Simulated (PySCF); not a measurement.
C2H6N, charge -1, singlet, geometry from GFN2-xTB. Base run: MP2/3-21G (PySCF).

The PySCF input:
```python
from pyscf import gto, scf, mp

mol = gto.Mole()
mol.atom = '''
    C     1.19119079   -0.38292669    0.00717213
    C    -0.13122655    0.52167957    0.02064457
    N    -1.34791120   -0.10755068    0.08388981
    H     2.09946740    0.22915829    0.01714482
    H     1.19406526   -1.03706791    0.87919469
    H     1.20063277   -1.00631015   -0.88849714
    H     0.06822949    1.23865150   -0.89692383
    H    -0.02730219    1.17890666    0.90869617
    H    -1.45949966   -0.68300083   -0.77374348
'''
mol.basis = '3-21g'
mol.charge = -1
mol.verbose = 4
mol.build()

mf = scf.RHF(mol)
mf.kernel()

pt = mp.MP2(mf)
pt.kernel()
print('E(MP2) = %.10f' % pt.e_tot)
mf.analyze()
```

Variants of this job, named by their change:

```tsv
change	ΔE vs base (eV)	SCF-reference <S^2>	SCF cycles
base	0.00	0.000	9
charge = -2; multiplicity = 2	12.15	0.758	21
charge = 0; multiplicity = 4	6.86	3.773	18
charge = -1; multiplicity = 5	12.97	6.027	21
charge = 1; multiplicity = 1	8.10	0.000	13
reference = unrestricted	0.00	0.000	11
charge = -1; multiplicity = 3	4.89	2.014	27
charge = 0; multiplicity = 2	?	?	15
```

Task: What belongs in the gaps?

Result: 
- charge = 0; multiplicity = 2, ΔE vs base (eV): -1.32
- charge = 0; multiplicity = 2, SCF-reference <S^2>: 0.763

Open shells are given as the SCF converged; they aren't shown to be the lowest states, and a large step between rows can be another state.

All states are at the same geometry, so the differences are vertical. Another spin state of an ion may lie lower. Anions depend strongly on diffuse functions, and one that lies above the neutral species isn't bound at this level. A row whose <S^2> is well above S(S+1) is a mixture of spin states.
